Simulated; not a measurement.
```yaml
crystal:
  periodic: [false, false, false]
  atoms:
    - {symbol: C, position_ang: [-1.341676, -0.365173, -1.393789]}
    - {symbol: C, position_ang: [-0.314319, 0.156961, -0.550857]}
    - {symbol: C, position_ang: [0.194222, -0.423409, 0.197915]}
    - {symbol: C, position_ang: [1.543419, 0.176716, 1.284862]}
    - {symbol: F, position_ang: [1.291493, 0.436763, 2.535938]}
    - {symbol: F, position_ang: [1.619300, 1.644191, 1.083165]}
    - {symbol: H, position_ang: [-1.066578, -0.535162, -2.515668]}
    - {symbol: H, position_ang: [-2.166472, 0.131538, -1.391105]}
    - {symbol: H, position_ang: [-1.451641, -1.373351, -0.917852]}
    - {symbol: H, position_ang: [-0.065283, 1.088826, -0.897215]}
    - {symbol: H, position_ang: [0.088237, -1.290096, 1.178501]}
    - {symbol: H, position_ang: [-1.291676, -0.065173, -1.093789]}
basis:
  gaussian: {orbitals: aug-cc-pVTZ, point_charges: [{charge: 1.00, position_ang: [6.142, -0.990, 0.603]}]}
hamiltonian: {xc: {name: PBEsol}}
scf: {lower_state_search: off}
```

```sh
$ dft run in.yaml --threads 4 --pin off --events-out ev --progress --plain --max-ram 10444MiB
```

Output, abridged:

```
Functional definition: PBEsol
1584 factors; their error is unknown
mean field evaluation 1: about -9539.2934 eV, gradient 1.5e2 eV
mean field evaluation 2: about -9208.4983 eV, gradient 3.0e2 eV
mean field evaluation 4: about -9561.9292 eV, gradient 9.3e1 eV
mean field evaluation 8: about -9584.1521 eV, gradient 1.6e0 eV
mean field evaluation 16: about -9584.1110 eV, gradient 5.0e-2 eV
mean field -9584.11099797 eV, -352.2095828315 hartree, gradient 3.5e-6 eV, S^2 0.000000; 0 other end points of the search recorded, 0 dependent functions left out
reference -9584.11108586 eV, -352.2095860617 hartree; 24, 24 occupied and 390, 390 virtual orbitals, 1584 factors
Total energy: -9584.11108586 eV, -352.2095860617 hartree
Checks for a lower state left out: stability, starts, cluster_reference, orbital_swaps, neighbouring_geometries, increment
```

In this input one atom was put on top of another. Self-consistency was reached. The result belongs to that input, not to the molecule as meant.
